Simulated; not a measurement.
Program: an electronic-structure code.

input.yaml

```yaml
crystal:
  periodic: [false, false, false]
  atoms:
    - { symbol: C, position_ang: [0.12198, 0.93273, -0.46077] }
    - { symbol: O, position_ang: [0.06101, -0.40491, -0.74633] }
    - { symbol: C, position_ang: [-0.16296, -1.30863, 0.5868] }
    - { symbol: "N", position_ang: [-0.26143, -0.89025, 1.6895] }
    - { symbol: H, position_ang: [0.26462, 1.4993, -1.39586] }
    - { symbol: H, position_ang: [0.95686, 1.17216, 0.22208] }
    - { symbol: H, position_ang: [-0.80163, 1.29345, 0.02738] }
    - { symbol: H, position_ang: [-0.17845, -2.29386, 0.07719] }
total_charge: -1
basis:
  gaussian: { orbitals: def2-SVP }
hamiltonian:
  xc: blyp
neb:
  order_check: false
  images: 9
  f_tol: 0.05
  max_iterations: 8
  final_atoms:
    - { symbol: C, position_ang: [0.12198, 0.93273, -0.46077] }
    - { symbol: O, position_ang: [0.06101, -0.40491, -0.74633] }
    - { symbol: C, position_ang: [-0.16296, -1.30863, 0.5868] }
    - { symbol: "N", position_ang: [-0.26143, -0.89025, 1.6895] }
    - { symbol: H, position_ang: [0.26462, 1.4993, -1.39586] }
    - { symbol: H, position_ang: [0.95686, 1.17216, 0.22208] }
    - { symbol: H, position_ang: [-0.80163, 1.29345, 0.02738] }
    - { symbol: H, position_ang: [-0.17845, -2.29386, 0.07719] }
  initial_path: idpp
```

Run as:

```bash
$ dft run input.yaml --threads 1 --pin off --max-ram 2048MiB --backend cpu --events-out ev --progress --plain --runs-dir out
```

Q: What happens when this is run?

A: The input was rejected before any iteration.

```
Error: invalid value for `neb.final_atoms`: is identical to crystal.atoms — the two endpoints must differ for a path to exist
```

Time and hardware: the BLYP/def2-SVP path search behind this (8 atoms in its input) lasted 0.03 s of wall time on one thread of Arm Neoverse V1. The host was shared with other jobs. The program was a development build.
